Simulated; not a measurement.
The same path of H4Si (5 atoms, charge 0, multiplicity 1) was run twice with different band settings. Made: H2–H3.

The calculation used an electronic-structure code, RKS B3LYP-D4/def2-SVP.

Relaxed end points:

```xyz
5
Properties=species:S:1:pos:R:3
Si 0.241 0.000 0.171
H 0.241 0.000 1.661
H 1.647 0.000 -0.326
H -0.461 1.217 -0.326
H -0.461 -1.217 -0.326
```

```xyz
5
Properties=species:S:1:pos:R:3
Si -0.606 0.000 0.448
H 1.053 0.000 1.118
H 1.279 0.000 0.328
H -0.260 1.124 -0.520
H -0.260 -1.124 -0.520
```

Common settings: movable images 5; climbing image yes; spring 5.0 eV/Å²; optimiser quadratic models (default); start path through a guess of the saddle point; force threshold 0.05 eV/Å; end points relaxed.

| run | iteration limit |
| --- | --- |
| 1 | 60 |
| 2 | 10 |

Q: What does each run give, and how far can it be trusted?

A: Run 1: converged after 9 iterations, highest image 2.525 eV above the first end. A vibrational analysis at the climbing image gives one clearly imaginary mode, 1128i cm⁻¹: a first-order saddle point.
Run 2: converged after 9 iterations, highest image 2.525 eV above the first end. Another band between the same ends (5 images) ends at a top of the same energy, where a vibrational analysis finds 1 clearly imaginary mode.

Wall time of the runs: B3LYP-D4/def2-SVP relaxation (2 runs, 5 atoms), 3.8 to 6 s each; B3LYP-D4/def2-SVP vibrational analysis, 7.5 s; B3LYP-D4/def2-SVP path search (2 runs, 5 atoms), 43 to 48 s each. They ran on one thread of AMD EPYC 7R43 (Zen 3). The times give a sense of scale, and aren't a controlled comparison. The hosts were shared, and the program was a development build.
